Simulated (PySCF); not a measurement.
Molecule: 1-Chloro-2-Methylpropene, C4H7Cl.

Molfile (atoms numbered from 1):
```
C4H7Cl
     RDKit          3D

 12 11  0  0  0  0  0  0  0  0999 V2000
    1.3518   -0.2563    0.4537 C   0  0  0  0  0  0  0  0  0  0  0  0
   -0.0613   -0.1552   -0.0371 C   0  0  0  0  0  0  0  0  0  0  0  0
   -0.6590    1.2142   -0.0808 C   0  0  0  0  0  0  0  0  0  0  0  0
   -0.7097   -1.2660   -0.4091 C   0  0  0  0  0  0  0  0  0  0  0  0
   -2.3375   -1.3052   -0.9950 Cl  0  0  0  0  0  0  0  0  0  0  0  0
    1.7334   -1.2859    0.4163 H   0  0  0  0  0  0  0  0  0  0  0  0
    1.4281    0.1013    1.4946 H   0  0  0  0  0  0  0  0  0  0  0  0
    2.0203    0.3811   -0.1494 H   0  0  0  0  0  0  0  0  0  0  0  0
   -1.7181    1.1903   -0.3660 H   0  0  0  0  0  0  0  0  0  0  0  0
   -0.1173    1.8461   -0.8049 H   0  0  0  0  0  0  0  0  0  0  0  0
   -0.5668    1.7079    0.9007 H   0  0  0  0  0  0  0  0  0  0  0  0
   -0.2485   -2.2551   -0.3719 H   0  0  0  0  0  0  0  0  0  0  0  0
  1  2  1  0
  2  3  1  0
  2  4  2  3
  4  5  1  0
  1  6  1  0
  1  7  1  0
  1  8  1  0
  3  9  1  0
  3 10  1  0
  3 11  1  0
  4 12  1  0
M  END
```

Spin–spin couplings on one PBE0-D3(BJ)/def2-SVP geometry, PySCF 2.14.0 with density-fitted response routines, gas phase, non-relativistic, equivalent pairs averaged (without the spin–dipole term); isotopes 13C, 1H; functional B3LYP.

Question: How do the couplings (Hz) change with the basis set? Times are CPU seconds on shared hosts with different chips, so compare them loosely. Far from the basis limit: 6-31G*, pcJ-0, def2-TZVP, cc-pVTZ.

Answer: 
```
basis set  functions  1J(C4,H12)  1J(C3,H9)  1J(C1,H6)  1J(C2,C4)  1J(C2,C3)  1J(C1,C2)  2J(H9,H10)  core-s
   6-31G*         88       198.0      144.8      143.7       98.2       57.2       56.1       -17.2     6.3
    pcJ-0         90       180.9      116.7      115.8       61.9       35.9       34.6       -15.6       6
def2-TZVP        203       194.7      126.8      126.2       87.4       45.7       44.4       -13.7      23
    pcJ-1        209       204.4      134.5      133.9       88.0       46.9       45.9       -16.0      22
  cc-pVTZ        252       184.1      119.5      119.0      111.2       38.7       36.8       -12.9      31
```

The Fermi-contact term samples the wavefunction at the nucleus, which is why sets with added tight s functions (names with J) are made for couplings.

Hardware for the timed runs behind this: one thread of Arm Neoverse V1 or Intel Xeon Platinum 8375C. The machines were shared with other jobs.
